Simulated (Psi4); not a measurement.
# PH3 (phosphine) at wB97M-V/6-31G(d) (spherical functions, sweep point 4)

Aim: the vertical ionisation energy of PH3 (phosphine) at wB97M-V/6-31G* (spherical functions, sweep point 4), from 2 runs. 

The results are computed with Psi4 1.11.

4 further runs of the same task are left out: 4 set aside as unsound or not needed.

### 1 The molecule

PH3 has 4 atoms, charge 0, and is taken as a singlet. As SMILES, `P`. Geometry: relaxed at PBE0-D4/def2-TZVP.

Bond lengths: P1–H2 1.420 Å, P1–H3 1.420 Å, P1–H4 1.420 Å. Angles: H2–P1–H3 93.1°, H2–P1–H4 93.1°, H3–P1–H4 93.1°.

### 2 A single-point energy at wB97M-V/6-31G(d) (spherical functions, sweep point 4)

Input file calc.dat:

```
memory 1600 MB

molecule {
  0 1
  P      0.346000    -0.326500    -0.332800
  H      0.630900    -0.034000     1.027000
  H     -1.005500    -0.663000    -0.057200
  H      0.028700     1.023500    -0.636900
  symmetry c1
}

set {
  basis                6-31G*
  puream               true
  scf_type             pk
  dft_radial_points    50
  dft_spherical_points 194
}

e = energy("wb97m-v")
```

On the command line:

```bash
$ psi4 -i calc.dat -o calc.out -n 1
```

calc.out, shortened:

```text
[...]
  Running in c1 symmetry.
[...]
  Nuclear repulsion =   17.542621841641523
[...]
  Multiplicity = 1
[...]
  Nalpha       = 9
  Nbeta        = 9
[...]
    Number of basis functions: 24
[...]
   @RKS iter   1:  -343.05350356943916   -3.19972e-01   6.96469e-03 ADIIS/DIIS
[...]
   @RKS iter   6:  -343.07856300660814   -2.63270e-08   9.08931e-07 DIIS
[...]
    Orbital Energies [Eh]
    ---------------------
    Doubly Occupied:
       1A    -77.359555     2A     -6.718786     3A     -4.830289
       4A     -4.830289     5A     -4.826281     6A     -0.762133
       7A     -0.479000     8A     -0.478963     9A     -0.364820
[...]
  @RKS Final Energy:  -343.07856300660814
   => Energetics <=
    Nuclear Repulsion Energy =             17.5426218416415232
    One-Electron Energy =                -508.4595013171590949
    Two-Electron Energy =                 166.1723665835662018
    DFT Exchange-Correlation Energy =     -18.4094871832537059
    Empirical Dispersion Energy =           0.0000000000000000
    VV10 Nonlocal Energy =                  0.0754370685969272
    Total Energy =                       -343.0785630066081353
[...]
 Multipole Moments:
 ------------------------------------------------------------------------------------
     Multipole            Electronic (a.u.)      Nuclear  (a.u.)        Total (a.u.)
 ------------------------------------------------------------------------------------
 L = 1.  Multiply by 2.5417464519 to convert [e a0] to [Debye]
 Dipole X            :          1.0030779           -1.2197313           -0.2166534
 Dipole Y            :         -0.9465870            1.1510724            0.2044854
 Dipole Z            :         -0.9650030            1.1733711            0.2083682
 Magnitude           :                                                    0.3635523
[...]
```

Run time: 28 s. Hardware: 1 thread of Intel Xeon Platinum 8259CL at 2.50GHz (Skylake/Cascade Lake), shared host; peak memory 0.27 GiB.

### 3 The doublet cation

Input file calc.in:

```
memory 1600 MB

molecule molecule1 {
  1 2
  P      0.346000    -0.326500    -0.332800
  H      0.630900    -0.034000     1.027000
  H     -1.005500    -0.663000    -0.057200
  H      0.028700     1.023500    -0.636900
  units angstrom
  symmetry c1
}

set basis 6-31G*
set reference uks
set puream true
set scf_type pk
set dft_radial_points 50
set dft_spherical_points 194
set maxiter 150

e_tot, wfn = energy("wb97m-v", return_wfn=True)
print_variables()
```

On the command line:

```bash
$ psi4 -n 1 calc.in calc.out
```

calc.out:

```text
[...]
  Running in c1 symmetry.
[...]
  Nuclear repulsion =   17.542621841641523
[...]
  Multiplicity = 2
[...]
  Nalpha       = 9
  Nbeta        = 8
[...]
    Number of basis functions: 24
[...]
   @UKS iter   1:  -342.67344493314323    6.00862e-02   5.28872e-03 ADIIS/DIIS
[...]
   @UKS iter   8:  -342.69097263014879   -9.01667e-09   7.69633e-07 DIIS
[...]
   @S^2 Observed:                7.510499174E-01
[...]
    Orbital Energies [Eh]
    ---------------------
    Alpha Occupied:
       1A    -77.722804     2A     -7.079489     3A     -5.196918
       4A     -5.187990     5A     -5.187990     6A     -1.085855
       7A     -0.780592     8A     -0.780549     9A     -0.720705
    Alpha Virtual:
      10A     -0.173807    11A     -0.173788    12A     -0.061715
      13A      0.099424    14A      0.103078    15A      0.103091
      16A      0.206456    17A      0.406846    18A      0.407985
      19A      0.407999    20A      0.469930    21A      0.469945
      22A      0.740080    23A      0.905433    24A      0.905447
[...]
  @UKS Final Energy:  -342.69097263014879
   => Energetics <=
    Nuclear Repulsion Energy =             17.5426218416415232
    One-Electron Energy =                -502.3881703001020469
    Two-Electron Energy =                 160.3466158991344628
    DFT Exchange-Correlation Energy =     -18.2643758773630189
    Empirical Dispersion Energy =           0.0000000000000000
    VV10 Nonlocal Energy =                  0.0723358065402784
    Total Energy =                       -342.6909726301488490
[...]
 Multipole Moments:
 ------------------------------------------------------------------------------------
     Multipole            Electronic (a.u.)      Nuclear  (a.u.)        Total (a.u.)
 ------------------------------------------------------------------------------------
 L = 1.  Multiply by 2.5417464519 to convert [e a0] to [Debye]
 Dipole X            :          1.1027196           -1.2197313           -0.1170117
 Dipole Y            :         -1.0406409            1.1510724            0.1104315
 Dipole Z            :         -1.0608045            1.1733711            0.1125666
 Magnitude           :                                                    0.1963622
[...]
```

Run time: 34 s. Hardware: 1 thread of Intel Xeon Platinum 8259CL at 2.50GHz (Skylake/Cascade Lake), shared host; peak memory 0.26 GiB.

### 4 Results

At wB97M-V/6-31G* (spherical functions, sweep point 4):

| quantity | value |
| --- | --- |
| singlet PH3: total energy | -343.07856 Eh |
| singlet PH3: dipole moment | 0.92 D |
| singlet PH3: HOMO energy | -9.93 eV |
| singlet PH3: LUMO energy | 3.15 eV |
| singlet PH3: HOMO–LUMO gap | 13.08 eV |
| doublet cation: total energy | -342.69097 Eh |
| doublet cation: HOMO energy (highest over α and β) | -19.61 eV |
| doublet cation: LUMO energy (lowest over α and β) | -11.05 eV |
| doublet cation: ⟨S²⟩ | 0.751 |
| vertical ionisation energy (to the doublet cation) | 10.547 eV |

What this shows: The vertical ionisation energy comes to 10.55 eV (243 kcal/mol). −ε(HOMO) before ionisation, 9.93 eV, is 0.62 eV below this ionisation energy.
